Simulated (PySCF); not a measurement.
Gas-phase reaction: 2 CH3SiF3 + 2 CHF2 = ethylsilane + 2 CF3 + SiF4

Computed with PySCF (xtb for GFN2) and rigid-rotor harmonic-oscillator thermochemistry at 1 bar. † marks an energy on the PBE0/def2-TZVP geometry and frequencies; other levels use their own. CCSD(T) freezes the core. Open shells (unrestricted): CHF2 (multiplicity 2), CF3 (multiplicity 2); the rest are closed-shell singlets. GFN2 has no spin-polarisation term. CHF2: computed as isolated molecules; such fragments, hydroxides, amides, oligomers or adducts are transient or little studied in the gas. CCSD(T) isn't extrapolated to the basis-set limit; its ΔH°(298 K) is 364.4 kJ in def2-SVP and 445.9 kJ in def2-TZVPP. The harmonic model lacks anharmonicity and excited electronic states, which grow with temperature; levels with a mode under 35 cm⁻¹ are left out. Internal rotation in CH3SiF3, ethylsilane is treated as a harmonic vibration of one conformer, which makes the entropy rough.

ΔH° and ΔS° at 298 K: BLYP/def2-TZVP† 441 kJ, -32 J/K; CCSD(T)/def2-TZVPP† 446 kJ, -32 J/K; GFN2-xTB 306 kJ, -47 J/K.

Task: With the heat capacities included, give log10 K (1 bar) at 600, 800, 1600, 1800, 2000 K from BLYP/def2-TZVP†, CCSD(T)/def2-TZVPP†, GFN2-xTB.

Result: 
```
T (K)  BLYP/def2-TZVP†  CCSD(T)/def2-TZVPP†  GFN2-xTB
-----  ---------------  -------------------  --------
600              -40.1                -40.5     -29.2
800              -30.6                -30.9     -22.5
1600             -16.2                -16.3     -12.5
1800             -14.5                -14.7     -11.4
2000             -13.3                -13.4     -10.5
```
